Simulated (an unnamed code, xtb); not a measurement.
Highest harmonic wavenumber: GFN2-xTB against CCSD(T) for 6 species with Si–H bonds (cm⁻¹; each level at its own relaxed geometries; xtb for GFN1-xTB, GFN2-xTB; the unnamed code for the rest; where no basis is named, def2-TZVP; correlated levels with the program's default frozen cores; DFT functionals carry a dispersion term only where D3 is named; B3LYP without a tag has the VWN-RPA local term).

| species | quantity | GFN2-xTB |
|---|---|---|
| SiH4, singlet | highest mode | 2294 |
| [H3Si]+, singlet | highest mode | 2317 |
| SiHCl, singlet | highest mode | 2065 |
| [SiH2F]+, singlet | highest mode | 2397 |
| SiHF, singlet | highest mode | 2126 |
| SiH2, singlet | highest mode | 2076 |

Question: In which direction, and by how much, should these GFN2-xTB values differ from CCSD(T)?

Answer: Over these rows GFN2-xTB lies above CCSD(T) in 3 and below it in 3. Mean signed difference +7.4 cm⁻¹ (median -2.5), mean absolute 35.5 cm⁻¹. Range: -67 ([H3Si]+, singlet) to +104 (SiHF, singlet); nearest: SiHCl, singlet. Mean absolute difference of the other levels: GFN1-xTB 123.1, B3LYP/6-31G* 24.4. Closest to frozen-core CCSD(T)/def2-TZVP on these rows: B3LYP/6-31G* (levels within 20 % of the best count alike).

```tsv
species	quantity	GFN2-xTB	GFN1-xTB	B3LYP/6-31G*	CCSD(T)	GFN2-xTB − CCSD(T)
[H3Si]+, singlet	highest mode	2317	2185	2394	2384	-67
[SiH2F]+, singlet	highest mode	2397	2265	2419	2407	-9
SiH2, singlet	highest mode	2076	1978	2050	2084	-8
SiHCl, singlet	highest mode	2065	1920	2030	2061	+3
SiH4, singlet	highest mode	2294	2231	2268	2272	+22
SiHF, singlet	highest mode	2126	1913	1968	2022	+104
```

Modes are matched by rank, not by symmetry. CCSD(T) is a level with limits of its own, so these are differences from it and not errors. How the rows were picked: each rests on the lowest structure that CCSD(T) found for a species, here main-group singlets alone with hydrogen on one element at most, and only if it has the bonds drawn (isomer and cluster sets apart). 6 such values of this class stand on points that pass the checks (modes over 15 cm⁻¹, clear bonding, no singlet with degenerate open orbitals and, where defined, T1 under 0.022 for singlets or 0.03 for open shells and <S²> within 0.1 of the pure value); d metals and atoms beyond krypton are not taken. For 6 of them GFN2-xTB reaches like points (same bonds, angles within 12°, torsions within 30°, angle sums at three-coordinate atoms within 8°) that pass too. All of them are shown. Differences are taken before rounding.

SiHCl, singlet, SiHF, singlet, SiH2, singlet: The log notes that the restricted HF determinant, a minimum among restricted ones, is lowered by spin polarisation, as is common in HF with low-lying triplets, stretched bonds or diradicals.
SiHF, singlet: The run left the line of its start without a push: numerical noise or an electronic solution of lower symmetry bent it.
